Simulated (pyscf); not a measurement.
Optimised with ωB97X-D3(BJ)/def2-SVP in PySCF.

Task: Estimate by transition-state theory the rate constant of H₂Se (SMILES [SeH2]) + Cl–Hf(Cl)(Cl)–Cl (SMILES [Cl][Hf]([Cl])([Cl])[Cl]) → Cl–Hf(Cl)(Cl)–SeH (SMILES [Cl][Hf]([Cl])([Cl])[SeH]) + HCl (SMILES Cl) (singlet surface; H–Se, Cl–Hf broken, Hf–Se, Cl–H formed) at 298 K, with ωB97M-D3(BJ)/def2-TZVP energies (ideal gas, 1 atm, RRHO with modes under 100 cm⁻¹ raised to 100, one conformer, R ln 2 for chiral ones without a mode under 150 cm⁻¹; no tunnelling).

Result: The electronic barrier is 18.2 kcal/mol and the thermal terms add +9.4, so ΔG‡ = 27.6 kcal/mol. With k_BT/h = 6.21e+12 s⁻¹ and RT = 0.592 kcal/mol, and a volume of 4.06e-20 cm³ per molecule at 1 atm, k = 1.6e-27 cm³ molecule⁻¹ s⁻¹. Wigner's tunnelling factor for 399i cm⁻¹ would be 1.15. A shift of 1 kcal/mol in the barrier changes k by a factor 5.4. On the reactant side the descent ends in an adduct with a Hf–Se contact, 15.8 kcal/mol under the separated species and 25.4 kcal/mol under the saddle at ωB97X-D3(BJ)/def2-TZVP. On the product side the descent ends in an adduct with a Cl–Hf contact, 8.4 kcal/mol under the separated species and 5.5 kcal/mol under the saddle at ωB97X-D3(BJ)/def2-TZVP. What is counted as formed (Hf–Se) is already present as a longer contact in the reactant adduct; forming that adduct is a step of its own. What is counted as broken (Cl–Hf) persists as a longer contact in the product adduct; parting that adduct is a step of its own. At ωB97X-D3(BJ)/def2-TZVP the barrier from the zero used here is 9.7 kcal/mol. This is the saddle that the search found; another between the same sides may lie lower. Elements up to Kr have no core potential and no relativistic terms here. Elements past Kr carry the def2 core potentials, without spin-orbit coupling.
